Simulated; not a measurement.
Input for the program: R-BHLYP/def2-TZVPPD on H2S (SMILES S). Files ending in .json are basis or fitting sets from the Basis Set Exchange.

Input:
```yaml
crystal:
  periodic: [false, false, false]
  atoms:
    - {symbol: S, position_ang: [0.17902421, 0.15321057, -0.49990647]}
    - {symbol: H, position_ang: [0.31789063, -1.17979088, -0.42046149]}
    - {symbol: H, position_ang: [0.66804189, 0.33445388, 0.73996336]}
basis:
  gaussian:
    orbitals: def2-TZVPPD.json
hamiltonian:
  xc: {name: BHLYP}
scf: {lower_state_search: off}
```

The log:

```
WARN dft: RAYON_NUM_THREADS=1 ignored (pool sized by the plan → 1); use --threads N
Functional definition: BHLYP
these checks for a lower state are left out or cut short: stability, starts, cluster_reference, orbital_swaps, neighbouring_geometries, increment
integrals: 0.01 GiB planned
488 factors; their error is unknown
mean field: 0.17 GiB planned
mean field evaluation 1: about -10867.8388 eV, gradient 1.1e1 eV
mean field evaluation 2: about -10868.0806 eV, gradient 8.0e0 eV
mean field evaluation 4: about -10868.2125 eV, gradient 2.1e-1 eV
mean field evaluation 8: about -10868.2778 eV, gradient 1.8e-3 eV
mean field -10868.27779367 eV, -399.4018421341 hartree, gradient 2.9e-6 eV, S^2 0.000000; 0 other end points of the search recorded, 0 dependent functions left out
reference -10868.27793320 eV, -399.4018472618 hartree; 9, 9 occupied and 76, 76 virtual orbitals, 488 factors
Total energy: -10868.27793320 eV, -399.4018472618 hartree
Checks for a lower state left out: stability, starts, cluster_reference, orbital_swaps, neighbouring_geometries, increment
```

The run converged.

Cost: around 0.3 core-seconds (rough).
